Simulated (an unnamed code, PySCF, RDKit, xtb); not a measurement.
# Which structure has the formula CH5AlB?

Given the formula CH5AlB (odd number of electrons) and nothing else, which arrangement of the atoms is the most stable in the gas at 298.15 K, and what are its properties?

The funnel: GFN2-xTB relaxations, single points with a density functional, relaxations at PBE0-D3(BJ)/def2-SVP, harmonic vibrations, and a last energy at a higher level. All values are calculated.

8 further runs of the same task are left out: 8 set aside as unsound or not needed.

## 1. Drawing up candidates

All bonding patterns within simple valence rules are listed by program: one Lewis structure each, at most two rings and one unusual centre or charged pair. O–O, O–halogen and N–halogen bonds and N–N–N chains are not drawn. That gives 14 candidates.

```
label             SMILES     spin
 c096   [CH2][B+][AlH3-]  doublet
 c141        B[CH2][AlH]  doublet
 c209    [BH2][AlH][CH2]  doublet
 c357    [BH][CH2][AlH2]  doublet
 c515     [BH][AlH][CH3]  doublet
 c614         C[B][AlH2]  doublet
 c687     [BH2][Al][CH3]  doublet
 c793        B[CH][AlH2]  doublet
 c795   [BH3-][CH+][AlH]  doublet
 c850  [BH+][AlH2-][CH2]  doublet
 c873   [BH3-][Al+][CH2]  doublet
 c874    [CH2][BH][AlH2]  doublet
 c917         C[BH][AlH]  doublet
 c936  [CH2][BH2-][AlH+]  doublet
```

Candidates are built by distance geometry, with a force field where one applies, in up to four conformers (letters a to d). 10 starts with atoms placed at random are added, to find patterns that the rules miss.

## 2. Search with GFN2-xTB

All 38 starts are relaxed the same way. One of them, c614b (enumerated, embedded by distance geometry and UFF), in full:

start.xyz reads:

```xyz
8
c614b
C      0.631560     1.982821     1.496428
Al     0.095876     1.929943    -1.824993
B      1.464171     2.089647    -0.043841
H     -0.228417     0.961095     1.272999
H      1.088477     2.054495     2.287796
H     -0.168745     3.025811     1.399930
H      0.997832     1.703278    -3.193673
H     -1.175451     2.190397    -1.900799
```

Run with:

```bash
$ xtb start.xyz --gfn 2 --opt --uhf 1
```

Output, shortened:

```text
* xtb version 6.7.1
[...]
          :  # basis functions                  23          :
[...]
          :  # electrons                        15          :
[...]
          :  Hamiltonian                  GFN2-xTB          :
[...]
          :  net charge                          0          :
          :  unpaired electrons                  1          :
[...]
   *** convergence criteria satisfied after 21 iterations ***
[...]
   *** GEOMETRY OPTIMIZATION CONVERGED AFTER 23 ITERATIONS ***
[...]
   *** convergence criteria satisfied after 3 iterations ***
[...]
         ::                     SUMMARY                     ::
         :::::::::::::::::::::::::::::::::::::::::::::::::::::
         :: total energy              -6.863878737352 Eh    ::
         :: gradient norm              0.000776668966 Eh/a0 ::
         :: HOMO-LUMO gap              0.191108860146 eV    ::
         ::.................................................::
         :: SCC energy                -6.948990118456 Eh    ::
         :: -> isotropic ES            0.034541314177 Eh    ::
         :: -> anisotropic ES          0.006170800732 Eh    ::
         :: -> anisotropic XC         -0.011885813426 Eh    ::
         :: -> dispersion             -0.002968991619 Eh    ::
         :: repulsion energy           0.085111381105 Eh    ::
         :: add. restraining           0.000000000000 Eh    ::
         :: total charge               0.000000000000 e     ::
         :::::::::::::::::::::::::::::::::::::::::::::::::::::
[...]
         8        0.9758           -0.2882792              -7.8445 (HOMO)
         9        0.0242           -0.2812560              -7.6534 (LUMO)
[...]
     #   Z          covCN         q      C6AA      α(0)
     1   6 C        3.675    -0.180    24.291     7.062
     2  13 Al       2.655     0.231    96.950    20.100
     3   5 B        1.808     0.142    39.794    13.290
     4   1 H        0.924     0.062     2.171     2.304
     5   1 H        0.924     0.046     2.369     2.407
     6   1 H        0.924     0.050     2.315     2.379
     7   1 H        0.875    -0.175     9.160     4.739
     8   1 H        0.874    -0.176     9.232     4.757
[...]
     #   Z sym  total        # sym  WBO       # sym  WBO       # sym  WBO
 ---------------------------------------------------------------------------
     1   6 C    3.971 --     3 B    1.100     5 H    0.955     6 H    0.949
                             4 H    0.928
     2  13 Al   3.119 --     3 B    1.258     7 H    0.903     8 H    0.902
     3   5 B    2.563 --     2 Al   1.258     1 C    1.100
     4   1 H    0.995 --     1 C    0.928
     5   1 H    0.996 --     1 C    0.955
     6   1 H    0.996 --     1 C    0.949
     7   1 H    0.969 --     2 Al   0.903
     8   1 H    0.969 --     2 Al   0.902
 ---------------------------------------------------------------------------
[...]
molecular dipole:
                 x           y           z       tot (Debye)
 q only:        0.098      -0.061       1.131
   full:        0.101      -0.095       1.487       3.795
molecular quadrupole (traceless):
[...]
          | TOTAL ENERGY               -6.863878737352 Eh   |
          | GRADIENT NORM               0.000776668966 Eh/α |
          | HOMO-LUMO GAP               0.191108860146 eV   |
           -------------------------------------------------
[...]
```

## 3. What the search left

38 of the 38 relaxations converged; 26 ended on a minimum already found. 12 distinct structures remain:

```
label             start              SMILES after     spin  energy (kcal/mol)           note
c793a             drawn               B[CH][AlH2]  doublet                0.0               
c141a  drawn and random               B[CH2][AlH]  doublet                0.2               
c936b  drawn and random       [BH2]1[CH2][AlH]<-1  doublet                0.6  bonds changed
c357b  drawn and random       [BH]1[CH2][AlH2]1 ‡  doublet                1.7  bonds changed
c687b             drawn            [BH2][Al][CH3]  doublet               10.3               
c873b             drawn          [BH3-][Al+][CH2]  doublet               11.3               
 c860            random          [BH][CH][AlH3] ‡  doublet               13.3               
c917b             drawn                C[BH][AlH]  doublet               14.3               
c614b             drawn                C[B][AlH2]  doublet               19.9               
c515a             drawn            [BH][AlH][CH3]  doublet               32.0               
c209b  drawn and random           [BH2][AlH][CH2]  doublet               34.8               
 c049            random  [B]1[CH][AlH2]1.[H][H] ‡  doublet               57.1     fell apart
```

‡ marks the bonded skeleton alone, with all bonds drawn single: no Lewis structure was assigned that passes a check against the bond lengths.

GFN2-xTB has no spin polarisation, so it can't rank spin states and is rough for open shells.

## 4. Second filter: single points

A choice of the minima (the low ones first, few conformers of a pattern, up to a cap) and the lowest that fell apart get a single point at r2SCAN-D4/def2-SVP on the tight-binding geometry, and one at HF/STO-3G for comparison. The first, c793a:

input.yaml reads:

```yaml
crystal:
  periodic: [false, false, false]
  atoms:
    - symbol: C
      position_ang: [0.728678, 2.032476, 0.262158]
    - symbol: Al
      position_ang: [0.319110, 1.567983, -1.601663]
    - symbol: B
      position_ang: [-0.104541, 2.586254, 1.370482]
    - symbol: H
      position_ang: [-0.905440, 3.430099, 1.203628]
    - symbol: H
      position_ang: [-0.002079, 2.137198, 2.453453]
    - symbol: H
      position_ang: [1.786976, 1.829872, 0.466378]
    - symbol: H
      position_ang: [1.444950, 1.553588, -2.673400]
    - symbol: H
      position_ang: [-1.079625, 1.199704, -2.163084]
basis:
  gaussian: {orbitals: def2-SVP}
total_charge: 0
magnetization: {spin_polarized: true, initial_magnetization: 1}
hamiltonian: {xc: r2scan, dispersion: d4}
output: {orbitals: {seedname: orbitals}}
scf: {lower_state_search: off}
```

Run with:

```bash
$ dft run input.yaml --threads 1 --pin off --max-ram 2610MiB --events-out events.jsonl --progress --plain --runs-dir runs
```

Output, shortened:

```text
Warning: RAYON_NUM_THREADS=1 ignored (pool sized by the plan → 1); use --threads N
Functional definition: r2SCAN
  name "r2SCAN"
[...]
795 factors; their error is unknown
[...]
mean field -8383.68230057 eV, -308.0946418820 hartree, gradient 3.0e-6 eV, S^2 0.756882; 0 other end points of the search recorded, 0 dependent functions left out
reference -8383.68231466 eV, -308.0946423997 hartree; 15, 14 occupied and 56, 57 virtual orbitals, 795 factors
Total energy: -8383.70954844 eV, -308.0956432229 hartree
Checks for a lower state left out: stability, starts, cluster_reference, orbital_swaps, neighbouring_geometries, increment
```

Wall time 2.2 s (1 thread of Intel Xeon at 2.70GHz, shared host).

Relative energies in kcal/mol, each column from its lowest structure that stays in one piece:

```
label                    SMILES     spin  GFN2-xTB  HF/STO-3G  r2SCAN-D4/def2-SVP
c141a               B[CH2][AlH]  doublet       0.2        6.4                 0.0
c936b       [BH2]1[CH2][AlH]<-1  doublet       0.6       15.7                 4.3
c687b            [BH2][Al][CH3]  doublet      10.3       17.3                 4.7
c917b                C[BH][AlH]  doublet      14.3       30.9                12.3
c357b       [BH]1[CH2][AlH2]1 ‡  doublet       1.7       39.2                15.8
c793a               B[CH][AlH2]  doublet       0.0        0.0                16.4
c614b                C[B][AlH2]  doublet      19.9       31.3                18.2
c873b          [BH3-][Al+][CH2]  doublet      11.3       11.5                28.6
 c860          [BH][CH][AlH3] ‡  doublet      13.3       84.3                47.1
 c049  [B]1[CH][AlH2]1.[H][H] ‡  doublet      57.1      124.2                88.0
```

‡ marks the bonded skeleton alone, with all bonds drawn single: no Lewis structure was assigned that passes a check against the bond lengths.

## 5. Relaxing the best candidates

6 candidates are relaxed at PBE0-D3(BJ)/def2-SVP (chosen among the lowest in one piece). The first, c141a:

input.yaml reads:

```yaml
crystal:
  periodic: [false, false, false]
  atoms:
    - {symbol: C, position_ang: [0.897547, 1.714835, -0.153883]}
    - {symbol: Al, position_ang: [-0.304456, 1.478111, -1.788186]}
    - {symbol: B, position_ang: [0.329095, 2.539086, 1.004956]}
    - {symbol: H, position_ang: [0.483322, 3.701770, 1.037579]}
    - {symbol: H, position_ang: [-0.296021, 2.019988, 1.851696]}
    - {symbol: H, position_ang: [1.104502, 0.659035, 0.080827]}
    - {symbol: H, position_ang: [1.790986, 2.140915, -0.636259]}
    - {symbol: H, position_ang: [-1.771795, 2.032008, -2.074922]}
basis:
  gaussian:
    orbitals: def2-SVP
magnetization:
  spin_polarized: true
  initial_magnetization: 1
hamiltonian:
  xc: pbe0
  dispersion: d3bj
relax:
  f_tol: 0.003
```

Run with:

```bash
$ dft run input.yaml --threads 1 --pin off --max-ram 2610MiB --events-out events.jsonl --progress --plain --runs-dir runs
```

Output, shortened:

```text
Warning: RAYON_NUM_THREADS=1 ignored (pool sized by the plan → 1); use --threads N
[...]
Functional definition: PBE0
  name "PBE0"
[...]
769 factors; integrals over basis functions are off by at most 3.9e-4 eV
[...]
mean field -8380.84285204 eV, -307.9902940732 hartree, gradient 6.3e-5 eV, S^2 0.752112; 0 other end points of the search recorded, 0 dependent functions left out
[...]
reference -8380.84288286 eV, -307.9902952059 hartree; 15, 14 occupied and 56, 57 virtual orbitals, 769 factors
relax step   1: F+E_penalty+E_count = -8380.96068007 eV  Δ(F+E_penalty+E_count) = +0.000e0 eV  max|allowed force component| = 9.927e-1 eV/Å  Δτ_max = 0.0000 Å  (28 SCF iters, accepted)
[...]
relax step   3: F+E_penalty+E_count = -8381.09683727 eV  Δ(F+E_penalty+E_count) = -3.642e-2 eV  max|allowed force component| = 4.202e-1 eV/Å  Δτ_max = 0.1961 Å  (30 SCF iters, accepted)
[...]
reference -8381.01481303 eV, -307.9966135229 hartree; 15, 14 occupied and 56, 57 virtual orbitals, 769 factors
Total energy: -8381.13559661 eV, -308.0010522375 hartree
Atom 0 at     1.068256     1.640907    -0.141903 Å, force     0.000384    -0.000275    -0.000761 eV/Å
Atom 1 at    -0.282288     1.549830    -1.624950 Å, force     0.000014     0.000060    -0.000505 eV/Å
Atom 2 at     0.237617     2.487203     0.809048 Å, force    -0.001065     0.000203    -0.000407 eV/Å
Atom 3 at     0.262365     3.698516     0.742257 Å, force     0.000381     0.000058     0.000389 eV/Å
Atom 4 at    -0.540830     1.967453     1.581237 Å, force     0.000116     0.000059     0.000175 eV/Å
Atom 5 at     1.251522     0.582703     0.106495 Å, force    -0.000136     0.000008     0.000440 eV/Å
Atom 6 at     1.951113     2.091366    -0.624430 Å, force     0.000131     0.000084     0.000141 eV/Å
Atom 7 at    -1.714576     2.267769    -1.525945 Å, force     0.000176    -0.000196     0.000527 eV/Å
Dipole moment:     0.138641    -0.216546    -0.313548 e Å
```

It took 38 s on 1 thread of Intel Xeon at 2.70GHz, shared host.

Energy change by step (eV): 0.0000, -0.0997, -0.1362, -0.1612, -0.1606, -0.1702, -0.1714, -0.1747, -0.1749, -0.1749, -0.1749.

After the run. Bond lengths: C1–Al2 2.008 Å, C1–B3 1.520 Å, B3–H4 1.213 Å, B3–H5 1.213 Å, C1–H6 1.102 Å, C1–H7 1.102 Å, Al2–H8 1.605 Å. Angles: Al2–C1–B3 96.9°, C1–Al2–H8 122.3°, Al2–C1–H6 103.6°, Al2–C1–H7 103.5°, B3–C1–H6 119.0°, B3–C1–H7 118.9°, C1–B3–H4 120.7°, C1–B3–H5 120.7°, H6–C1–H7 111.0°, H4–B3–H5 118.4°.

## 6. The relaxed candidates

```
label     spin  r2SCAN-D4/def2-SVP (kcal/mol)  PBE0-D3(BJ)/def2-SVP, relaxed (kcal/mol)  time                       note
c141a  doublet                            0.0                                       0.0  38 s                           
c936b  doublet                            4.3                                       1.4  46 s  rearranged to B[CH2][AlH]
c687b  doublet                            4.7                                       6.8  34 s                           
c917b  doublet                           12.3                                       8.7  97 s                           
c357b  doublet                           15.8                                      16.1  35 s                           
c793a  doublet                           16.4                                      19.1  43 s
```

c141a: Bond lengths: C1–Al2 2.008 Å, C1–B3 1.520 Å, B3–H4 1.213 Å, B3–H5 1.213 Å, C1–H6 1.102 Å, C1–H7 1.102 Å, Al2–H8 1.605 Å. Angles: Al2–C1–B3 96.9°, C1–Al2–H8 122.3°, Al2–C1–H6 103.6°, Al2–C1–H7 103.5°, B3–C1–H6 119.0°, B3–C1–H7 118.9°, C1–B3–H4 120.7°, C1–B3–H5 120.7°, H6–C1–H7 111.0°, H4–B3–H5 118.4°.

c936b: Bond lengths: C1–Al2 2.018 Å, C1–B3 1.514 Å, C1–H4 1.103 Å, C1–H5 1.103 Å, B3–H6 1.214 Å, B3–H7 1.214 Å, Al2–H8 1.607 Å. Angles: Al2–C1–B3 95.9°, C1–Al2–H8 114.3°, Al2–C1–H4 101.6°, Al2–C1–H5 101.5°, B3–C1–H4 120.0°, B3–C1–H5 120.0°, C1–B3–H6 120.8°, C1–B3–H7 120.7°, H4–C1–H5 111.8°, H6–B3–H7 118.3°.

c687b: Bond lengths: C1–Al2 1.953 Å, Al2–B3 1.996 Å, B3–H4 1.211 Å, B3–H5 1.211 Å, C1–H6 1.104 Å, C1–H7 1.102 Å, C1–H8 1.102 Å. Angles: C1–Al2–B3 179.1°, Al2–C1–H6 109.8°, Al2–C1–H7 111.8°, Al2–C1–H8 112.1°, Al2–B3–H4 119.6°, Al2–B3–H5 119.3°, H6–C1–H7 107.3°, H6–C1–H8 107.4°, H7–C1–H8 108.2°, H4–B3–H5 121.1°.

c917b: Bond lengths: C1–B3 1.571 Å, Al2–B3 2.060 Å, C1–H4 1.099 Å, C1–H5 1.105 Å, C1–H6 1.106 Å, B3–H7 1.220 Å, Al2–H8 1.599 Å. Angles: C1–B3–Al2 129.0°, C1–B3–H7 118.0°, Al2–B3–H7 112.1°, B3–C1–H4 116.8°, B3–C1–H5 108.5°, B3–C1–H6 109.5°, B3–Al2–H8 144.8°, H4–C1–H5 108.3°, H4–C1–H6 108.1°, H5–C1–H6 105.0°.

## 7. Harmonic analysis of the finalists

The lowest few in one piece go on as finalists (c917b, c357b, c793a drop out). Harmonic vibrations at PBE0-D3(BJ)/def2-SVP test each finalist and give the zero-point energy and the thermal terms. The first, c141a:

input.yaml reads:

```yaml
crystal:
  periodic: [false, false, false]
  atoms:
    - {symbol: C, position_ang: [1.068256, 1.640907, -0.141903]}
    - {symbol: Al, position_ang: [-0.282288, 1.549830, -1.624950]}
    - {symbol: B, position_ang: [0.237617, 2.487203, 0.809048]}
    - {symbol: H, position_ang: [0.262365, 3.698516, 0.742257]}
    - {symbol: H, position_ang: [-0.540830, 1.967453, 1.581237]}
    - {symbol: H, position_ang: [1.251522, 0.582703, 0.106495]}
    - {symbol: H, position_ang: [1.951113, 2.091366, -0.624430]}
    - {symbol: H, position_ang: [-1.714576, 2.267769, -1.525945]}
basis:
  gaussian: {orbitals: def2-SVP}
magnetization: {spin_polarized: true, initial_magnetization: 1}
hamiltonian: {xc: {name: PBE0}, dispersion: d3bj}
scf: {lower_state_search: "off"}
phonons: {}
```

Run with:

```bash
$ dft run input.yaml --threads 1 --pin off --max-ram 2610MiB --events-out events.jsonl --progress --plain --runs-dir runs
```

Output, shortened:

```text
Warning: RAYON_NUM_THREADS=1 ignored (pool sized by the plan → 1); use --threads N
[... 2 set-up lines as earlier in the session ...]
[...]
769 factors; integrals over basis functions are off by at most 3.9e-4 eV
[...]
mean field -8381.01477991 eV, -307.9966123058 hartree, gradient 4.5e-6 eV, S^2 0.752947; 0 other end points of the search recorded, 0 dependent functions left out
[...]
reference -8381.01480961 eV, -307.9966133972 hartree; 15, 14 occupied and 56, 57 virtual orbitals, 769 factors
[...]
769 factors; integrals over basis functions are off by at most 3.9e-4 eV
mean field -8381.01465002 eV, -307.9966075326 hartree, gradient 2.1e-6 eV, S^2 0.752957; 0 other end points of the search recorded, 0 dependent functions left out
[...]
reference -8381.01467972 eV, -307.9966086240 hartree; 15, 14 occupied and 56, 57 virtual orbitals, 769 factors
[...]
769 factors; integrals over basis functions are off by at most 4.0e-4 eV
[...]
Atom 1 at    -0.282288     1.549830    -1.624950 Å, force     0.000024     0.000078    -0.000460 eV/Å
Atom 2 at     0.237617     2.487203     0.809048 Å, force    -0.001024     0.000189    -0.000428 eV/Å
Atom 3 at     0.262365     3.698516     0.742257 Å, force     0.000393     0.000067     0.000393 eV/Å
Atom 4 at    -0.540830     1.967453     1.581237 Å, force     0.000113     0.000043     0.000196 eV/Å
Atom 5 at     1.251522     0.582703     0.106495 Å, force    -0.000127     0.000009     0.000451 eV/Å
Atom 6 at     1.951113     2.091366    -0.624430 Å, force     0.000139     0.000087     0.000152 eV/Å
Atom 7 at    -1.714576     2.267769    -1.525945 Å, force     0.000142    -0.000205     0.000476 eV/Å
Dipole moment:     0.138642    -0.216547    -0.313548 e Å
Vibrations: 155.15 174.20 286.17 506.94 547.90 635.60 809.81 862.51 970.99 1048.99 1054.93 1234.35 1407.25 1856.34 2547.66 2631.47 3075.90 3152.04 cm⁻¹, zero-point energy 1.423227 eV
Checks for a lower state left out: stability, starts, cluster_reference, orbital_swaps, neighbouring_geometries, increment
```

It took 98 s on 1 thread of Intel Xeon at 2.70GHz, shared host.

## 8. Thermal terms of the finalists

At 298.15 K and 1 atm, ideal gas, rigid rotor and harmonic oscillator:

```
label          SMILES     spin  point group  lowest mode (cm⁻¹)  zero-point (kcal/mol)  G − E (kcal/mol)
c141a     B[CH2][AlH]  doublet           Cs                 155                   32.8              15.4
c936b     B[CH2][AlH]  doublet           Cs                  93                   32.5              14.7
c687b  [BH2][Al][CH3]  doublet           C1                   8                   33.5              14.0
```

## 9. The final energy

Each finalist gets a single point at CCSD(T)/def2-SVP + MP2/def2-TZVPP - MP2/def2-SVP.

c141a, CCSD(T)/def2-SVP:

Edit input.yaml of step 7 so:

```diff
@@ -12,6 +12,11 @@
 basis:
-  gaussian: {orbitals: def2-SVP}
-magnetization: {spin_polarized: true, initial_magnetization: 1}
-hamiltonian: {xc: {name: PBE0}, dispersion: d3bj}
-scf: {lower_state_search: "off"}
-phonons: {}
+  gaussian:
+    orbitals: def2-SVP
+magnetization:
+  spin_polarized: true
+  initial_magnetization: 1
+correlation:
+  method: ccsd_t
+  frozen_orbitals: {H: 0, C: 1, Al: 5, B: 1}
+scf:
+  omitted_lower_state_checks: [cluster_reference]
```

Run with:

```bash
$ dft run input.yaml --threads 1 --pin off --max-ram 2610MiB --events-out events.jsonl --progress --plain --runs-dir runs
```

Output, shortened:

```text
Warning: RAYON_NUM_THREADS=1 ignored (pool sized by the plan → 1); use --threads N
Functional definition: HF
  name "HF"
[...]
710 factors; integrals over basis functions are off by at most 1.2e-3 eV
[...]
mean field -8359.45910672 eV, -307.2044559269 hartree, gradient 2.8e-6 eV, S^2 0.754645; 0 other end points of the search recorded, 0 dependent functions left out
7 core orbitals not correlated: weight in the atoms' cores, before any rotation towards them, 1.000 or more for the frozen orbitals, at most 0.000 for the correlated occupied ones
reference -8359.45910672 eV, -307.2044559269 hartree; 8, 7 occupied and 56, 57 virtual orbitals, 710 factors
second order -7.59776551 eV of doubles, -0.00000000 eV of singles
cycle   1  -8.37492185 eV  change   -7.8e-1 eV  update   7.3e-2
[...]
cycle  10  -8.72520898 eV  change   -3.9e-6 eV  update   1.8e-5
perturbative correction -0.26375517 eV, -0.0096928237 hartree
Total energy: -8368.44807087 eV, -307.5347942665 hartree
Checks for a lower state left out: cluster_reference
```

Run time: 6.9 s. Hardware: 1 thread of Intel Xeon at 2.70GHz, shared host.

(Continued in part 2 of 2.)
